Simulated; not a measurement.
`CCCCNC` and `CCNC` differ in one atom or group.

PBE0-D4/def2-TZVP geometries, multiplicity 1. Each molecule was computed in one conformer, which needn't be the lowest.

```
                               property  `CCCCNC`
  HOMO energy (ωB97M-V/def2-TZVPP) / eV     -8.75
   HOMO–LUMO gap (PBE0/def2-TZVPP) / eV      7.48
    LUMO energy (B3LYP/def2-TZVPP) / eV      0.78
    HOMO energy (B3LYP/def2-TZVPP) / eV     -6.16
     HOMO energy (PBE0/def2-TZVPP) / eV     -6.36
HOMO–LUMO gap (ωB97M-V/def2-TZVPP) / eV     11.29
```

Problem. What does the change do to each property? (Estimate.)

Solution. Computed: 
```tsv
property	`CCNC`	shift
HOMO energy (ωB97M-V/def2-TZVPP) / eV	-8.75	0.00
HOMO–LUMO gap (PBE0/def2-TZVPP) / eV	7.59	0.11
LUMO energy (B3LYP/def2-TZVPP) / eV	0.88	0.10
HOMO energy (B3LYP/def2-TZVPP) / eV	-6.16	0.00
HOMO energy (PBE0/def2-TZVPP) / eV	-6.37	-0.01
HOMO–LUMO gap (ωB97M-V/def2-TZVPP) / eV	11.40	0.11
```

B3LYP here is the variant with VWN-RPA as its local correlation; programs differ in this.

Positive LUMOs are unbound, so they and the gaps depend on the basis.

Wall times of runs on species here (13 to 19 atoms): PBE0-D4/def2-TZVPP single point (2 runs), 1.6 to 2.3 s each on 2 to 4 threads, plus one NVIDIA H100 GPU for one of the runs; PBE0-D4/def2-TZVP vibrational analysis, 2 min on 4 threads. The processor was AMD EPYC 7R13 (where recorded). Some hosts and some GPUs were shared, and the program was a development build.
